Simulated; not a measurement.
Input file:

```yaml
crystal:
  periodic: [false, false, false]
  atoms:
    - {symbol: B, position_ang: [0.000000, 0.000000, -0.184067]}
    - {symbol: S, position_ang: [0.000000, 0.000000, -1.781867]}
    - {symbol: H, position_ang: [0.000000, 0.000000, 1.965933]}
basis:
  gaussian: {orbitals: 6-31G}
correlation: {method: fic_mrcisd_q, electrons: all, active_space: {window: {electrons: 6, orbitals: 3}}}
```

```sh
$ dft run in.yaml --threads 1 --pin off --events-out ev --progress --plain --max-ram 2393MiB
```

Log:

```
298 factors; integrals over basis functions are off by at most 1.5e-4 eV
mean field evaluation 1: about -11497.8864 eV, gradient 1.8e1 eV
mean field evaluation 2: about -11497.8914 eV, gradient 1.8e1 eV
mean field evaluation 4: about -11499.3679 eV, gradient 2.2e0 eV
mean field evaluation 8: about -11499.4130 eV, gradient 1.3e-4 eV
mean field -11499.41296213 eV, -422.5956317764 hartree, gradient 3.0e-6 eV, S^2 0.000000; 0 other end points of the search recorded, 0 dependent functions left out; unrestricted orbitals would lower it
reference -11499.41296213 eV, -422.5956317764 hartree; 11, 11 occupied and 13, 13 virtual orbitals, 298 factors
state -11499.41296213 eV, -422.5956317764 hartree
contracted CI cycle   1: correlation 0.00000000 eV, 0.0000000000 hartree, residual 1.43e1 eV
contracted CI cycle   2: correlation -3.57140025 eV, -0.1312465385 hartree, residual 3.60e0 eV
contracted CI cycle   3: correlation -3.99493703 eV, -0.1468112279 hartree, residual 1.85e0 eV
contracted CI cycle   4: correlation -4.10640514 eV, -0.1509076055 hartree, residual 7.58e-1 eV
contracted CI cycle   5: correlation -4.11973852 eV, -0.1513975983 hartree, residual 2.64e-1 eV
contracted CI cycle   6: correlation -4.12111301 eV, -0.1514481096 hartree, residual 9.30e-2 eV
contracted CI cycle   7: correlation -4.12135834 eV, -0.1514571253 hartree, residual 4.33e-2 eV
contracted CI cycle   8: correlation -4.12139936 eV, -0.1514586327 hartree, residual 1.69e-2 eV
contracted CI cycle   9: correlation -4.12140434 eV, -0.1514588158 hartree, residual 6.33e-3 eV
contracted CI cycle  10: correlation -4.12140512 eV, -0.1514588444 hartree, residual 2.43e-3 eV
contracted CI cycle  11: correlation -4.12140524 eV, -0.1514588489 hartree, residual 1.04e-3 eV
state -11499.41296213 eV, -422.5956317764 hartree; corrected -11504.18104751 eV, -422.7708556818 hartree
WARN: 3 active orbitals are nearly empty or full. The corrections depend on them more than the energy does, and are more stable in an active space without them
Total energy: -11504.18104751 eV, -422.7708556818 hartree
```

The active space holds one configuration alone, so it describes no static correlation.

Natural occupations: 2.0000 2.0000 2.0000.

Ran on 1 thread of Arm Neoverse V2, shared host: 0.54 s wall, 0.19 GiB peak host memory.
